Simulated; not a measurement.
Reactions of `ClCC(Cl)(Cl)Cl`.

Program: an electronic-structure code. Geometries: PBE0-D4/def2-TZVP. ΔE: electronic, gas phase. CBS: MP2 limit from def2 TZ/QZ plus the TZ coupled-cluster correction, frozen cores. This one scheme is used for every species, atoms too. Functionals use def2-TZVPP. Open shells (•) are unrestricted, without spin–orbit coupling. Spin–orbit coupling would lower the free atoms: a little for C, Cl. One conformer a species, not always the lowest.

```csv
reaction,revPBE-D4 (kJ/mol),HF/CBS(def2) (kJ/mol),CCSD/CBS(def2) (kJ/mol),r2SCAN-D4 (kJ/mol)
`ClCC(Cl)(Cl)Cl` + CH₄ → `CC(Cl)(Cl)Cl` + `CCl`,-1,-20,-6,-3
`ClCC(Cl)(Cl)Cl` → `Cl[C]Cl` + `ClCCl`,280,246,297,293
`ClCC(Cl)(Cl)Cl` + `C#N` → `N#CC(Cl)(Cl)Cl` + `CCl`,21,26,37,26
`ClCC(Cl)(Cl)Cl` → `ClC(Cl)C(Cl)Cl`,-3,-11,-6,-3
`ClCC(Cl)(Cl)Cl` → 2 C• + 4 Cl• + 2 H•,2624,1732,2513,2611
`ClCC(Cl)(Cl)Cl` + H₂ → `CC(Cl)(Cl)Cl` + HCl,-85,-124,-103,-96
`ClCC(Cl)(Cl)Cl` + H₂ → `ClCC(Cl)Cl` + HCl,-90,-147,-114,-102
```

Give the CCSD(T)/CBS values in the same order. (An estimate is asked.)

The program gave: -3, 298, 38, -5, 2587, -97, -105 kJ/mol.

Largest T1 diagnostic: 0.020, for `Cl[C]Cl`.

Wall-clock times of runs on species here: PBE0-D4/def2-TZVP vibrational analysis (12 runs), 0.15 s to 3.3 min each. They ran on 2 to 4 threads of various AMD EPYC, Arm Neoverse and Intel Xeon processors (where recorded), plus one NVIDIA H100 GPU for one of the runs. Some shared hosts and GPUs; development build.
